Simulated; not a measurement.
Job for the program: R-wB97X-V/def2-TZVPPD on C2H3N (SMILES CC#N) with ghost functions, monomers drawn apart or pushed together. Files ending in .json are basis or fitting sets from the Basis Set Exchange.

Input:
```yaml
crystal:
  periodic: [false, false, false]
  atoms:
    - {symbol: C, position_ang: [0.19250141, 1.30180665, 0.16281910]}
    - {symbol: C, position_ang: [-0.63658801, 0.10867104, 0.14241081]}
    - {symbol: N, position_ang: [-1.29259930, -0.83563949, 0.16213596]}
    - {symbol: H, position_ang: [-0.28916587, 2.10573048, -0.39424763]}
    - {symbol: H, position_ang: [0.32421596, 1.60196636, 1.20467507]}
    - {symbol: H, position_ang: [1.16360358, 1.09380567, -0.28701486]}
basis:
  gaussian:
    orbitals: def2-TZVPPD.json
    ghost_atoms:
      - {symbol: C, position_ang: [0.59826141, -0.53148057, 3.29350956]}
      - {symbol: N, position_ang: [-0.40980702, 0.51100872, 3.08782466]}
      - {symbol: H, position_ang: [1.52109496, -0.07654389, 3.65737868]}
      - {symbol: H, position_ang: [0.81721426, -1.00803265, 2.33736104]}
      - {symbol: H, position_ang: [0.30639848, -1.31933734, 3.99905495]}
      - {symbol: H, position_ang: [-0.65532679, 0.95025540, 3.96691289]}
      - {symbol: H, position_ang: [-1.25825572, 0.10386103, 2.71086355]}
hamiltonian:
  xc: {name: wB97X-V}
scf: {lower_state_search: off}
```

Question: Predict the final total energy.

Answer: -132.7631 hartree.

Question: How many basis functions does it have, and what does it roughly cost on one machine?

Answer: 321 functions; roughly 11 core-seconds.
